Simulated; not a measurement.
`C/C=C(\F)CF` → `C=C(F)CF` + `[CH2]` (triplet) at 700 K and 1 bar (formal loss of a carbene).

Computed with an electronic-structure code on PBE0-D4/def2-TZVP structures; ΔE is electronic, products minus reactants. CCSD(T)/CBS adds triple-zeta CCSD(T) − MP2 to the extrapolated MP2 energy (def2 sets, frozen cores). This one scheme is used for every species. Triplets are unrestricted, without spin–orbit coupling. One conformer a species, not always the lowest.

```
          species  CCSD(T)/CBS energy (Eh)  H − E (kJ/mol)  S (J/(mol·K))
    `C/C=C(\F)CF`               -355.37321           324.3          457.0
       `C=C(F)CF`               -316.10894           232.5          394.9
`[CH2]` (triplet)                -39.09499            70.4          226.8
```

H − E and S are ideal-gas, rigid-rotor, harmonic terms from PBE0-D4/def2-TZVP, for one conformer and one mirror image of each species, with the whole ground term of open shells counted as degenerate. 1 Eh = 2625.50 kJ/mol, R = 8.31446 J/(mol·K).

Problem. By hand: ΔE, ΔH, ΔS and ΔG.

Solution. ΔE = (-316.10894) + (-39.09499) − (-355.37321) = 0.16928 Eh = 444.4 kJ/mol. Δ(H − E) = 232.5 + 70.4 − 324.3 = -21.4, so ΔH = 423.0 kJ/mol. ΔS = 394.9 + 226.8 − 457.0 = 164.7 J/(mol·K). ΔG = 423.0 − 700 × (164.7)/1000 = 307.7 kJ/mol.

Problem. By hand: the equilibrium constant, and the temperature at which ΔG would vanish if ΔH and ΔS stayed fixed.

Solution. log₁₀ K = −ΔG/(RT ln 10) = -23.0. ΔG = 0 at ΔH/ΔS = 2568 K, far beyond where these terms or the molecules hold.

The number of gas molecules changes by +1, which sets the sign of ΔS. A doubt of 5 kJ/mol in ΔE shifts log₁₀ K by 0.4 here. Other conformers and mirror images would add mixing entropy, several J/(mol·K) or more a flexible species. A triplet takes part, so the spin changes. These are equilibria of isolated gas molecules and say nothing of rates. Largest T1 diagnostic: 0.012 (customary marks: 0.02 for closed shells, 0.045 for open ones).

Wall times of runs on species here (3 to 12 atoms): PBE0-D4/def2-TZVP relaxation (3 runs), 2.4 to 33 s each; PBE0-D4/def2-TZVP vibrational analysis (3 runs), 1.9 s to 4.8 min each. They ran on 2 to 4 threads of AMD EPYC 7R13 (where recorded). Some hosts were shared with other jobs. The program was a development build.
